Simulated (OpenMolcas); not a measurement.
**A workflow on SiH2F2 (SMILES F[SiH2]F)**

We compute a series of 9 runs (UHF/ANO-L-VTZP, CASSCF(4,5)/ANO-L-VTZP, DMRG(4,5)/ANO-L-VTZP) of SiH2F2. The setting varied is the bond dimension. 

The results are computed with OpenMolcas 26.06.

## (1) Starting point

SiH2F2: 5 atoms, total charge 0, spin state singlet. As SMILES, `F[SiH2]F`. Geometry: relaxed at GFN2-xTB.

Bond lengths: F1–Si2 1.594 Å, Si2–F3 1.594 Å, Si2–H4 1.443 Å, Si2–H5 1.443 Å. Angles: F1–Si2–F3 102.9°, F1–Si2–H4 107.9°, F1–Si2–H5 108.0°, F3–Si2–H4 108.0°, F3–Si2–H5 107.9°, H4–Si2–H5 120.7°.

## (2) The energy at UHF/ANO-L-VTZP (RICD fitting, scramble 0.25) (run 1)

step1.input reads:

```
&GATEWAY
 Coord
 5
 angstrom
 F       -1.046560       0.523250       0.981220
 Si      -0.010700      -0.001170      -0.111060
 F        1.215730      -0.505410       0.773130
 H       -0.593670      -1.150140      -0.760570
 H        0.435200       1.133470      -0.882720
 Basis = ANO-L-VTZP
 Group = NoSym
 RICD

&SEWARD

&SCF
 UHF
 Scramble = 0.25
 PrOrbitals = 1 1
```

On the command line:

```sh
$ export MOLCAS_MEM=1860
$ pymolcas step1.input > step1.log
```

The log of the run:

```text
--- Start Module: gateway ---
[...]
--- Stop Module: gateway /rc=_RC_ALL_IS_WELL_ ---
[...]
--- Start Module: seward ---
[...]
      Basis functions          122
--- Stop Module: seward /rc=_RC_ALL_IS_WELL_ ---
[...]
--- Start Module: scf ---
[...]
       Convergence after  13 Iterations
[...]
::    Total SCF energy                               -489.2209867936
[...]
      Total spin, S                                     0.0000000000
[...]
      Total electronic charge=   34.000000
      Total            charge=   -0.000000
[...]
      Dipole Moment (debye):
      Origin of the operator (angstrom)=    0.0405    0.0043    0.4202
                   X= -2.1362E-01               Y= -2.3341E-02               Z= -2.2224E+00           Total=  2.2328E+00
      Quadrupole Moment (debye*angstrom):
[...]
--- Stop Module: scf /rc=_RC_ALL_IS_WELL_ ---
[...]
```

Run time: 11 s. Hardware: 1 thread of Arm Neoverse V2, shared host; peak memory 0.08 GiB.

## (3) A single-point energy at CASSCF(4,5)/ANO-L-VTZP (RICD fitting) (run 2)

step2.inp reads:

```
&GATEWAY
Coord
5
angstrom
F       -1.046560       0.523250       0.981220
Si      -0.010700      -0.001170      -0.111060
F        1.215730      -0.505410       0.773130
H       -0.593670      -1.150140      -0.760570
H        0.435200       1.133470      -0.882720
Basis = ANO-L-VTZP
Group = NoSym
RICD
&SEWARD
&RASSCF
FileOrb = $CurrDir/step1.UnaOrb
Spin = 1
Nactel = 4 0 0
Inactive = 15
Ras2 = 5
OrbListing = Nothing
OrbAppear = Compact
```

On the command line:

```sh
$ export MOLCAS_MEM=1860
$ pymolcas step2.inp > step2.log
```

The log of the run:

```text
--- Start Module: gateway ---
[...]
--- Stop Module: gateway /rc=_RC_ALL_IS_WELL_ ---
[...]
--- Start Module: seward ---
[...]
      Basis functions          122
--- Stop Module: seward /rc=_RC_ALL_IS_WELL_ ---
[...]
--- Start Module: rasscf ---
[...]
      Number of active orbitals                  5
[...]
      Spin quantum number                      0.0
[...]
      Active orbitals                            5
[...]
      Number of CSFs                            50
[...]
      Number of root(s) required                 1
[...]
      Convergence after 46 iterations
[...]
      printout of CI-coefficients larger than  0.05 for root  1
      energy=    -489.254539
      conf/sym  11111     Coeff  Weight
             1  22000  -0.98968 0.97947
            10  20020   0.05862 0.00344
            13  20002   0.05119 0.00262
            22  02020   0.06162 0.00380
      Natural orbitals and occupation numbers for root  1
      sym 1:   1.984020   1.974741   0.008067   0.021346   0.011826
      ************************************************************************************************************************
      *                                                    Final results                                                     *
[...]
::    RASSCF root number  1 Total energy:   -489.25453861
[...]
      Total electronic charge=   34.000000
      Total            charge=   -0.000000
[...]
      Dipole Moment (debye):
      Origin of the operator (angstrom)=    0.0405    0.0043    0.4202
                   X= -2.2250E-01               Y= -3.4363E-02               Z= -2.2649E+00           Total=  2.2760E+00
      Quadrupole Moment (debye*angstrom):
[...]
--- Stop Module: rasscf /rc=_RC_ALL_IS_WELL_ ---
[...]
```

It took 26 s on 1 thread of Arm Neoverse V2, shared host; peak memory 0.084 GiB.

Runs 3 to 8 aren't shown in full; the table further down has their settings and results.

## (4) The energy at DMRG(4,5)/ANO-L-VTZP (RICD fitting, bond dimension 128) (run 9)

step9.inp reads:

```
>>> EXPORT MOLCAS_PRINT=2

&gateway
 coord
 5
 angstrom
 F       -1.046560       0.523250       0.981220
 Si      -0.010700      -0.001170      -0.111060
 F        1.215730      -0.505410       0.773130
 H       -0.593670      -1.150140      -0.760570
 H        0.435200       1.133470      -0.882720
 basis = ANO-L-VTZP
 group = NoSym
 ricd

&seward

&rasscf
 fileorb = $CurrDir/step2.RasOrb
 spin = 1
 nactel = 4 0 0
 inactive = 15
 ras2 = 5
 orblisting = Nothing
 orbappear = Compact
 dmrg
 rginput
 nsweeps = 6
 max_bond_dimension = 128
 EndRG
```

On the command line:

```sh
$ export MOLCAS_MEM=1860
$ pymolcas step9.inp > step9.log
```

The log of the run:

```text
--- Start Module: gateway ---
[...]
--- Stop Module: gateway /rc=_RC_ALL_IS_WELL_ ---
[...]
--- Start Module: seward ---
[...]
      Basis functions          122
--- Stop Module: seward /rc=_RC_ALL_IS_WELL_ ---
[...]
--- Start Module: rasscf ---
[...]
      Number of active orbitals                  5
[...]
      Spin quantum number                      0.0
[...]
      Active orbitals                            5
[...]
      Jacobi-Davidson threshold                   0.100E-10
[...]
      Number of root(s) required                 1
[...]
      Convergence after  4 iterations
[...]
      Natural orbitals and occupation numbers for root  1
      sym 1:   1.984020   1.974741   0.008067   0.021346   0.011825
      ************************************************************************************************************************
      *                                                    Final results                                                     *
[...]
::    RASSCF root number  1 Total energy:   -489.25453861
[...]
      Total electronic charge=   34.000000
      Total            charge=   -0.000000
[...]
      Dipole Moment (debye):
      Origin of the operator (angstrom)=    0.0405    0.0043    0.4202
                   X= -2.2251E-01               Y= -3.4378E-02               Z= -2.2648E+00           Total=  2.2760E+00
      Quadrupole Moment (debye*angstrom):
[...]
--- Stop Module: rasscf /rc=_RC_ALL_IS_WELL_ ---
[...]
```

It took 9.9 s on 1 thread of Arm Neoverse V2, shared host; peak memory 0.084 GiB.

## (5) Overview of the runs

```
run                                                    level  bond dimension  scramble  energy (Eh)  dipole moment (D) of the reference  wall time
  1             UHF/ANO-L-VTZP (RICD fitting, scramble 0.25)               –      0.25  -489.220987                                2.23       11 s
  2                    CASSCF(4,5)/ANO-L-VTZP (RICD fitting)               –         –  -489.254539                                2.28       26 s
  3    DMRG(4,5)/ANO-L-VTZP (RICD fitting, bond dimension 2)               2         –  -489.253129                                2.27       39 s
  4    DMRG(4,5)/ANO-L-VTZP (RICD fitting, bond dimension 4)               4         –  -489.254152                                2.27       33 s
  5    DMRG(4,5)/ANO-L-VTZP (RICD fitting, bond dimension 8)               8         –  -489.254535                                2.28       10 s
  6   DMRG(4,5)/ANO-L-VTZP (RICD fitting, bond dimension 16)              16         –  -489.254539                                2.28       11 s
  7   DMRG(4,5)/ANO-L-VTZP (RICD fitting, bond dimension 32)              32         –  -489.254539                                2.28       10 s
  8   DMRG(4,5)/ANO-L-VTZP (RICD fitting, bond dimension 64)              64         –  -489.254539                                2.28      9.9 s
  9  DMRG(4,5)/ANO-L-VTZP (RICD fitting, bond dimension 128)             128         –  -489.254539                                2.28      9.9 s
```

Convergence of the total energy of singlet SiH2F2 with the bond dimension, against the last point:

```
bond dimension  from the last (mEh)  wall time
             2               +1.410       39 s
             4               +0.387       33 s
             8               +0.004       10 s
            16               +0.000       11 s
            32               +0.000       10 s
            64               +0.000      9.9 s
           128               +0.000      9.9 s
```

Convergence of the dipole moment (CASSCF density) of singlet SiH2F2 with the bond dimension, against the last point:

```
bond dimension  from the last (D)  wall time
             2            -0.0014       39 s
             4            -0.0053       33 s
             8            -0.0002       10 s
            16            +0.0000       11 s
            32            +0.0000       10 s
            64            +0.0000      9.9 s
           128            +0.0000      9.9 s
```

## (6) Outcome

| quantity | value |
| --- | --- |
| run 9, DMRG(4,5)/ANO-L-VTZP: total energy | -489.25454 Eh |
| run 9, DMRG(4,5)/ANO-L-VTZP: dipole moment (CASSCF density) | 2.28 D |

What this shows: For the total energy of singlet SiH2F2 to stay within 1 mEh of the last point, 4 is the first point of the series from which all later ones do (33 s against 9.9 s). For the total energy of singlet SiH2F2 to stay within 0.1 mEh of the last point, 8 is the first point of the series from which all later ones do (10 s against 9.9 s). For the dipole moment (CASSCF density) of singlet SiH2F2 to stay within 0.005 D of the last point, 8 is the first point of the series from which all later ones do (10 s against 9.9 s). Below the UHF energy at the same shape and in the same basis (ANO-L-VTZP): CASSCF(4,5) -33.6 mEh; DMRG(4,5) -33.6 mEh. Active-space methods hold only the correlation inside their space unless a perturbation or CI step follows. All runs together took 2.7 min, the longest 39 s.
